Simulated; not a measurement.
Geometry (Å), basis def2-TZVP:
```xyz
2

N      0.00000     0.00000    -0.54544
N      0.00000     0.00000     0.54544
```

Output of a run of the program:

```
Functional definition: PBE0
integrals: 0.01 GiB planned
310 factors; their error is unknown
mean field: 0.10 GiB planned
mean field evaluation 1: about -2977.2183 eV, gradient 2.3e1 eV
mean field evaluation 2: about -2977.7477 eV, gradient 1.5e1 eV
mean field evaluation 4: about -2978.1694 eV, gradient 6.9e-2 eV
mean field evaluation 8: about -2978.1853 eV, gradient 3.4e-3 eV
mean field -2978.18525036 eV, -109.4462892644 hartree, gradient 3.9e-6 eV, S^2 0.000000; 0 other end points of the search recorded, 0 dependent functions left out
the calculation of the forces begins
reference -2978.18526609 eV, -109.4462898423 hartree; 7, 7 occupied and 55, 55 virtual orbitals, 310 factors
relax step   1: F+E_penalty+E_count = -2978.18525036 eV  Δ(F+E_penalty+E_count) = +0.000e0 eV  max|allowed force component| = 2.222e-1 eV/Å  Δτ_max = 0.0000 Å  (23 SCF iters, accepted)
these checks for a lower state are left out or cut short: starts, cluster_reference, orbital_swaps, neighbouring_geometries, increment
integrals: 0.01 GiB planned
310 factors; their error is unknown
mean field: 0.10 GiB planned
mean field evaluation 16: about -2978.1853 eV, gradient 2.5e-1 eV
mean field -2978.18540144 eV, -109.4462948164 hartree, gradient 4.7e-6 eV, S^2 0.000000; 0 other end points of the search recorded, 0 dependent functions left out
the calculation of the forces begins
reference -2978.18541716 eV, -109.4462953941 hartree; 7, 7 occupied and 55, 55 virtual orbitals, 310 factors
relax step   2: F+E_penalty+E_count = -2978.18540144 eV  Δ(F+E_penalty+E_count) = -1.511e-4 eV  max|allowed force component| = 4.101e-2 eV/Å  Δτ_max = 0.0008 Å  (28 SCF iters, accepted)
these checks for a lower state are left out or cut short: starts, cluster_reference, orbital_swaps, neighbouring_geometries, increment
integrals: 0.01 GiB planned
310 factors; their error is unknown
mean field: 0.10 GiB planned
mean field -2978.18540673 eV, -109.4462950107 hartree, gradient 4.7e-6 eV, S^2 0.000000; 0 other end points of the search recorded, 0 dependent functions left out
the calculation of the forces begins
reference -2978.18542245 eV, -109.4462955884 hartree; 7, 7 occupied and 55, 55 virtual orbitals, 310 factors
relax step   3: F+E_penalty+E_count = -2978.18540673 eV  Δ(F+E_penalty+E_count) = -5.287e-6 eV  max|allowed force component| = 1.298e-4 eV/Å  Δτ_max = 0.0001 Å  (28 SCF iters, accepted)
integrals: 0.01 GiB planned
310 factors; their error is unknown
mean field: 0.10 GiB planned
mean field evaluation 32: about -2978.1853 eV, gradient 2.5e-1 eV
mean field -2978.18540673 eV, -109.4462950107 hartree, gradient 4.7e-6 eV, S^2 0.000000; 1 other end points of the search recorded, 0 dependent functions left out
the calculation of the forces begins
reference -2978.18542245 eV, -109.4462955884 hartree; 7, 7 occupied and 55, 55 virtual orbitals, 310 factors
Total energy: -2978.18542245 eV, -109.4462955884 hartree
Atom 0 at     0.000000     0.000000    -0.544740 Å, force     0.000000    -0.000000     0.000130 eV/Å
Atom 1 at    -0.000000    -0.000000     0.544740 Å, force    -0.000000     0.000000    -0.000130 eV/Å
Dipole moment:    -0.000000    -0.000000    -0.000000 e Å
```

### Question
Write an input that produces this run.

### Answer
This is not unique; one that fits is 
Input:
```yaml
crystal:
  periodic: [false, false, false]
  atoms:
    - {symbol: N, position_ang: [-0.00000000, -0.00000000, -0.54544247]}
    - {symbol: N, position_ang: [0.00000000, 0.00000000, 0.54544247]}
basis:
  gaussian:
    orbitals: def2-TZVP
hamiltonian:
  xc: {name: PBE0}
relax: {f_tol: 0.003, max_steps: 100}
```
